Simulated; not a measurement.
# MgHCl (SMILES [MgH][Cl]): levels of theory compared

Aim: a comparison of 3 runs (UB3LYP/STO-3G, UPBE0/STO-3G, UMP2/STO-3G) of MgHCl. 

The results are computed with an electronic-structure code.

51 further runs of the same task are left out: 6 that didn't finish, 45 set aside as unsound or not needed.

### 1 The system as given

The species is MgHCl (3 atoms), meant as a singlet with charge 0. SMILES: `[MgH][Cl]`. The Cl2–Mg1 distance was set to 5.467 Å, away from the relaxed value. At this shape a bond of the SMILES string is far longer than usual.

Bond lengths: Mg1–H3 1.686 Å.

### 2 The energy at UB3LYP/STO-3G (run 1)

The input, input.yaml:

```yaml
crystal:
  periodic: [false, false, false]
  atoms:
    - {symbol: Mg, position_ang: [-3.024730, 0.393247, -1.612739]}
    - {symbol: Cl, position_ang: [1.766500, -0.265500, 0.937500]}
    - {symbol: H, position_ang: [-4.502230, 0.597947, -2.398339]}
basis:
  gaussian:
    orbitals: STO-3G
hamiltonian:
  xc: {name: B3LYP}
magnetization:
  spin_polarized: true
accuracy: high
```

The run is started by

```console
dft run input.yaml --threads 1 --pin off --max-ram 2610MiB --events-out events.jsonl --progress --plain --runs-dir runs
```

The log of the run:

```text
Warning: RAYON_NUM_THREADS=1 ignored (pool sized by the plan → 1); use --threads N
Functional definition: B3LYP
  name "B3LYP"
  parameter a0 = 0.2
  parameter ax = 0.72
  parameter ac = 0.81
  exchange = (1 - a0 - ax)*slater_x + ax*b88_x + a0*exact_x
  correlation = (1 - ac)*vwn_rpa_c + ac*lyp_c
274 factors; integrals over basis functions are off by at most 6.9e-8 eV
mean field evaluation 1: about -17771.4143 eV, gradient 1.5e1 eV
mean field evaluation 2: about -17454.8316 eV, gradient 3.7e1 eV
mean field evaluation 4: about -17772.8510 eV, gradient 4.5e0 eV
mean field evaluation 8: about -17772.8512 eV, gradient 4.5e0 eV
mean field evaluation 16: about -17774.8127 eV, gradient 1.4e0 eV
mean field evaluation 32: about -17774.8859 eV, gradient 9.5e-6 eV
mean field evaluation 64: about -17774.8859 eV, gradient 1.6e-8 eV
mean field evaluation 96: about -17774.6631 eV, gradient 2.5e0 eV
mean field evaluation 128: about -17774.6631 eV, gradient 2.5e0 eV
mean field evaluation 160: about -17774.8858 eV, gradient 8.7e-3 eV
mean field evaluation 192: about -17774.8859 eV, gradient 1.4e-4 eV
mean field -17774.88585868 eV, -653.2150070562 hartree, gradient 1.6e-9 eV, S^2 0.516158; 6 other end points of the search recorded, 0 dependent functions left out
reference -17774.88589196 eV, -653.2150082793 hartree; 15, 15 occupied and 4, 4 virtual orbitals, 274 factors
Total energy: -17774.88589196 eV, -653.2150082793 hartree
```

Run time: 34 s. Hardware: 1 thread of Arm Neoverse V1, shared host; peak memory 0.13 GiB.

### 3 The energy at UPBE0/STO-3G (run 2)

The input, molecule.yaml:

```yaml
crystal:
  periodic: [false, false, false]
  atoms:
    - symbol: Mg
      position_ang: [-3.024730, 0.393247, -1.612739]
    - symbol: Cl
      position_ang: [1.766500, -0.265500, 0.937500]
    - symbol: H
      position_ang: [-4.502230, 0.597947, -2.398339]
basis:
  gaussian: {orbitals: STO-3G}
magnetization: {spin_polarized: true}
hamiltonian: {xc: pbe0}
accuracy: high
```

The run is started by

```console
dft run molecule.yaml --threads 1 --pin off --max-ram 2610MiB --events-out events.jsonl --progress --plain --runs-dir runs
```

The log of the run (excerpt; [...] marks lines left out):

```text
Warning: RAYON_NUM_THREADS=1 ignored (pool sized by the plan → 1); use --threads N
Functional definition: PBE0
  name "PBE0"
[...]
274 factors; integrals over basis functions are off by at most 6.9e-8 eV
[...]
mean field -17768.09479146 eV, -652.9654399390 hartree, gradient 1.7e-8 eV, S^2 0.497952; 4 other end points of the search recorded, 0 dependent functions left out
reference -17768.09479311 eV, -652.9654399997 hartree; 15, 15 occupied and 4, 4 virtual orbitals, 274 factors
Total energy: -17768.09479311 eV, -652.9654399997 hartree
```

Run time: 51 s. Hardware: 1 thread of Arm Neoverse V1, shared host; peak memory 0.13 GiB.

### 4 A single-point energy at UMP2/STO-3G (run 3)

The input, job.yaml:

```yaml
crystal:
  periodic: [false, false, false]
  atoms:
    - symbol: Mg
      position_ang: [-3.024730, 0.393247, -1.612739]
    - symbol: Cl
      position_ang: [1.766500, -0.265500, 0.937500]
    - symbol: H
      position_ang: [-4.502230, 0.597947, -2.398339]
basis:
  gaussian:
    orbitals: STO-3G
accuracy: high
correlation:
  method: mp2
  frozen_orbitals: {Cl: 5, H: 0, Mg: 1}
magnetization:
  spin_polarized: true
```

The run is started by

```console
dft run job.yaml --threads 1 --pin off --max-ram 2610MiB --events-out events.jsonl --progress --plain --runs-dir runs
```

The log of the run (excerpt; [...] marks lines left out):

```text
Warning: RAYON_NUM_THREADS=1 ignored (pool sized by the plan → 1); use --threads N
Functional definition: HF
  name "HF"
[...]
274 factors; integrals over basis functions are off by at most 6.9e-8 eV
[...]
mean field -17744.81898753 eV, -652.1100699213 hartree, gradient 2.1e-8 eV, S^2 1.010434; 18 other end points of the search recorded, 0 dependent functions left out
6 core orbitals not correlated: weight in the atoms' cores, before any rotation towards them, 1.000 or more for the frozen orbitals, at most 0.000 for the correlated occupied ones
reference -17744.81898753 eV, -652.1100699213 hartree; 9, 9 occupied and 4, 4 virtual orbitals, 274 factors
second order -0.77824902 eV of doubles, -0.00000000 eV of singles
Total energy: -17745.59723654 eV, -652.1386700452 hartree
```

Run time: 0.78 s. Hardware: 1 thread of Arm Neoverse V1, shared host.

### 5 Overview of the runs

| run | level | frozen core orbitals | energy (Eh) | ⟨S²⟩ | wall time |
| --- | --- | --- | --- | --- | --- |
| 1 | UB3LYP/STO-3G | – | -653.215008 | 0.516 | 34 s |
| 2 | UPBE0/STO-3G | – | -652.965440 | 0.498 | 51 s |
| 3 | UMP2/STO-3G | 6 | -652.138670 | 1.010 | 0.78 s |

### 6 Results

```
                                          quantity          value
                               run 3: total energy  -652.13867 Eh
run 3: correlation energy (6 core orbitals frozen)      -28.6 mEh
          run 3: ⟨S²⟩ of the reference determinant          1.010
```

Totals of different functionals can't be ranked against each other. In runs 1, 2, 3 the basis is minimal, so the values are rough. Spin contamination of the reference: run 3 ⟨S²⟩ = 1.01, run 1 ⟨S²⟩ = 0.52, run 2 ⟨S²⟩ = 0.50. Where it is this large, the reference is a mixture of spin states, and values that rest on it are in doubt. All runs together took 86 s, the longest 51 s.
